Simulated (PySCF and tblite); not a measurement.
Results of a calculation; reference values are marked as such.
C₃H₆O, numbered as in [CH3:1][CH2:2][CH:3]=[O:4].

Level: PBE0-D3(BJ)/def2-TZVP (IEF-PCM, chloroform)//PBE0-D3(BJ)/def2-SVP, thermal terms from GFN2-xTB, symmetry numbers and mirror pairs counted. Conformers within 3 kcal/mol (GFN2-xTB free energy) were kept, 8 at most. Couplings: B3LYP/pcJ-1 (gas phase; spin-dipole term only for pairs with B, N, F, Si or P). Couplings are for ¹³C, ¹H, ¹⁷O. (PySCF 2.14, tblite 0.8.)

Torsions listed: C1–C2–C3–O4. Of a mirror pair one member is shown.

| conformer | shape | weight % |
| --- | --- | --- |
| 1 | -1° | 78.8 |
| 2 | 137° | 21.2 |

**Question.** Give the couplings in each conformer and the averages at 298.15 K (pairs that fast motion interchanges averaged).

**Answer.** 
```tsv
coupling	pairs	1	2	average (Hz)
¹J(C1,C2)	1	39.4	36.9	38.9
³J(C1,O4)	1	-1.6	-1.1	-1.4
¹J(C1,H1)	3	134.7	134.2	134.6
²J(C1,H2)	2	-2.9	-3.9	-3.1
³J(C1,H3)	1	3.6	1.6	3.2
¹J(C2,C3)	1	41.1	42.0	41.3
²J(C2,O4)	1	0.5	-0.1	0.4
²J(H1,C2)	3	-3.7	-3.4	-3.6
¹J(C2,H2)	2	128.8	133.2	129.7
²J(C2,H3)	1	28.8	29.0	28.9
¹J(C3,O4)	1	34.0	34.1	34.0
³J(H1,C3)	3	5.5	7.3	5.9
²J(H2,C3)	2	-5.5	-6.6	-5.8
¹J(C3,H3)	1	173.1	170.0	172.4
³J(H2,O4)	2	-2.1	-2.0	-2.1
²J(H3,O4)	1	-4.2	-4.0	-4.1
²J(H1,H1)	3	-14.3	-14.4	-14.3
³J(H1,H2)	6	8.0	8.9	8.2
²J(H2,H2)	1	-23.4	-17.1	-22.1
³J(H2,H3)	2	0.3	3.5	1.0
```

Run time: the calculation behind this (10 atoms in its input) took 37 s of wall time on one thread of Arm Neoverse V2. The host was shared with other jobs, which can slow a run.
